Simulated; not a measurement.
GeC2, triplet in cc-pVDZ: errors against RCCSDT(Q)

Geometry: displaced at random from a stationary point.

```xyz
3

C    -0.0154   -0.0090   -1.4309
C    -0.0163   -0.0252   -0.2083
Ge    0.0317    0.0342    1.6392
```

Basis cc-pVDZ. Correlated methods freeze the noble-gas cores and the filled d shells of p-block atoms, which leaves 12 electrons in 39 orbitals. R marks a restricted (for open shells ROHF) determinant, U an unrestricted one. No spin–orbit coupling is included, and no scalar relativity.

Full CI isn't at hand for all of this; RCCSDT(Q) serves as the reference, and is uncertain by about the last step of the cluster series. The frozen core follows each run's orbitals, which can shift R against U totals by a few meV for light atoms and by up to 0.1 eV past Ca.

The UHF ⟨S²⟩ is 2.455, the T1 diagnostic (RCCSD) is 0.0437 and the largest doubles amplitude (RCCSD) is 0.078.

```
   level  E − E(RHF) (eV)
    RMP2          -7.6764
   RCCSD          -8.4142
RCCSD(T)          -8.8420
```

(1) Estimate how far RCCSDT(Q) in cc-pVDZ lies from RCCSD(T). The table doesn't fix it; the size of (T) and the diagnostics are the guide.

(1) RCCSDT(Q) in cc-pVDZ lies 2.01 kcal/mol below RCCSD(T), which is 20 % of the (T) step (-9.87 kcal/mol). T1 is raised, but (T) still catches most of what CCSD lacks. The miss exceeds 1 kcal/mol.

The other levels:

```tsv
level	E − E(RCCSDT(Q)) (kcal/mol)	share of correlation (%)	wall time
BCCD(T)	2.00	99.03	32 s
RCCSDT	1.00	99.51	–
```

The correlation energy at RCCSDT(Q), counted from RHF, is -8.929 eV. That run took 79 s on 1 thread of Arm Neoverse V1, shared host.

Run but not shown, since their state or frozen core can't be matched to the reference's or they repeat it: UHF, UMP2, UCCSD, UCCSD(T), UCCSDT, UCCSDT(Q).

Times hold each run's SCF and search for its determinant on a shared host, so for small cases they say little of a method's own cost; they ran on 1 thread of Arm Neoverse V1.
